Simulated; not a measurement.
in.yaml

```yaml
crystal:
  periodic: [false, false, false]
  atoms:
    - {symbol: N, position_ang: [0.000000, 0.000000, 0.000000]}
    - {symbol: As, position_ang: [0.000000, 0.000000, 2.996000]}
basis:
  gaussian: {orbitals: def2-mTZVP, fitting: {mean_field: def2-universal-jkfit}, point_charges: [{charge: -1.00, position_ang: [3.896, -0.635, 0.429]}]}
correlation: {method: sc_nevpt2, electrons: all, active_space: {window: {electrons: 2, orbitals: 2}, states: [{multiplicity: 1, weights: [1, 1]}], root: 5}}
scf: {lower_state_search: off}
```

```sh
$ dft run in.yaml --threads 1 --pin off --events-out ev --progress --plain --max-ram 2393MiB
```

Question: One thing in this input was set wrong on purpose, beside settings that are merely unusual. What is the gravest fault, and what does the program do?

Answer: Root beyond the states. How the run ends: refused.
```
Error: the active space averages no state 5, counted from zero
```

The calculation behind this (2 atoms in its input) lasted 0.03 s of wall time on one thread of Intel Xeon Platinum 8581C. The host was shared, so the time is rough. The program was a development build.
